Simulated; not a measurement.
An input meant for (H3Si)2S (Si2H6S) (charge 0, singlet; atoms displaced at random, 0.15 Å in each coordinate).

```yaml
crystal:
  periodic: [true, true, true]
  atoms:
    - {symbol: Si, position_ang: [0.839944, -1.311370, 0.420574]}
    - {symbol: H, position_ang: [1.663210, -0.324427, 1.309379]}
    - {symbol: H, position_ang: [1.641277, -0.758814, -0.835141]}
    - {symbol: H, position_ang: [0.932588, -2.735183, 0.615092]}
    - {symbol: S, position_ang: [-0.927848, -0.921911, 0.041502]}
    - {symbol: Si, position_ang: [-0.944529, 0.914839, -0.620439]}
    - {symbol: H, position_ang: [-0.342217, 1.656162, -1.486166]}
    - {symbol: H, position_ang: [-0.327724, 2.105086, 0.801070]}
    - {symbol: H, position_ang: [-2.601743, 1.482165, -0.533048]}
basis:
  gaussian: {orbitals: def2-TZVP}
hamiltonian: {xc: {name: B3LYP5}}
scf: {omitted_lower_state_checks: [starts]}
output: {forces: true}
```

```sh
$ dft run in.yaml --threads 2 --pin off --events-out ev --progress --plain --max-ram 4352MiB
```

Shortened log:

```
Error: YAML parse error: error: line 2 column 3: crystal: missing field `lattice` (a structure is typed as `lattice` and `atoms`, a molecule's as `atoms` in Å alone, or read from a run's directory, `checkpoint`)
 --> <input>:2:3
1 | crystal:
2 |   periodic: [true, true, true]
3 |   atoms:
4 |     - {symbol: Si, position_ang: [0.839944, -1.311370, 0.420574]}
```

(1) What is wrong with this run?

Answers

(1) The species is marked periodic without a cell. The program refused the input.

The calculation behind this (9 atoms in its input) lasted 0.05 s of wall time on 2 threads of Arm Neoverse V2. The host was shared, and the program was a development build.
